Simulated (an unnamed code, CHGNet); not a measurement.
For chalcopyrite AgGaS2, the machine-learned potential CHGNet-r²SCAN (trained on r²SCAN data) gives:

equilibrium lattice constant a: 5.803 Å
c axis length: 10.193 Å

Q: What does HSE06 in the unnamed code (plane waves, PAW) give for the same quantities?

A: 
- lattice constant a: 5.771 Å (falls by 0.6 %)
- lattice parameter c: 10.461 Å (rises by 2.6 %)

Changes are worked out from the printed values.

Unless a cell is named, each level is at its own relaxed cell (CHGNet-r²SCAN 21.45, HSE06 21.77 Å³/atom).

The unnamed code's density-functional and Hartree–Fock values are scalar-relativistic unless marked +SOC, with PAW data made under PBE.

The unnamed code is a first-principles code.
